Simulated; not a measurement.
Total energies of C₆H₄ (the lowest singlet isomer of a short search) from the program at r2SCAN-D4/def2-TZVP, gas phase (1 Eh = 27.2114 eV = 2625.5 kJ/mol). The reference geometry is relaxed at B3LYP-D4/def2-SVP.

```
atom   x (Å)   y (Å)   z (Å)
  C1  -1.066  -0.220   0.304
  C2  -0.814   0.470  -0.871
  C3   0.337  -0.530   0.940
  C4   0.589   0.606  -1.004
  C5  -0.859  -0.884   1.465
  C6   1.279   0.008   0.078
  H7   1.081   1.112  -1.842
  H8  -1.351  -1.390   2.302
  H9  -1.557   0.847  -1.574
 H10   2.362  -0.019   0.203
```

```tsv
state	geometry	energy (Eh)
charge 0 singlet	reference	-230.84403
charge 1 doublet	reference	-230.52662
charge 0 triplet	relaxed at B3LYP-D4/def2-SVP	-230.74435
charge 0 quintet	relaxed at B3LYP-D4/def2-SVP	-230.69594
free C atom (triplet)	–	-37.83292
free H atom (doublet)	–	-0.49993
```

Question: Work out the vertical ionisation energy to the doublet.

Answer: E(charge 1 doublet) − E(charge 0 singlet) = -230.52662 − (-230.84403) = 0.31741 Eh = 8.64 eV. For comparison, −ε of the highest occupied level is 5.82 eV at this level, 2.82 eV less.

Question: Which of the charge 0 states is lowest, and how far above it are the others?

Answer: The singlet. triplet: -230.74435 − (-230.84403) = 0.09968 Eh = 261.7 kJ/mol; quintet: -230.69594 − (-230.84403) = 0.14809 Eh = 388.8 kJ/mol. The quintet differs in its bonds from the reference.

Question: What is the binding energy per atom against free atoms?

Answer: Atoms: 6 × (-37.83292) + 4 × (-0.49993) = -228.99724 Eh. Binding: -228.99724 − (-230.84403) = 1.84679 Eh = 50.25 eV, or 5.03 eV for each of 10 atoms (no zero-point energy, no counterpoise term).

The structure comes from a short search, and lower isomers may exist.

Run times: 4 timed runs behind this (r2SCAN-D4/def2-TZVP single point; inputs of 10 atoms) took 5 to 12 s of wall time each, on 4 threads of Arm Neoverse N1. Launch command: `dft run in.yaml --threads 4 --pin off --events-out ev --progress --plain --max-ram 8704MiB`. The hosts were shared, and the program was a development build.
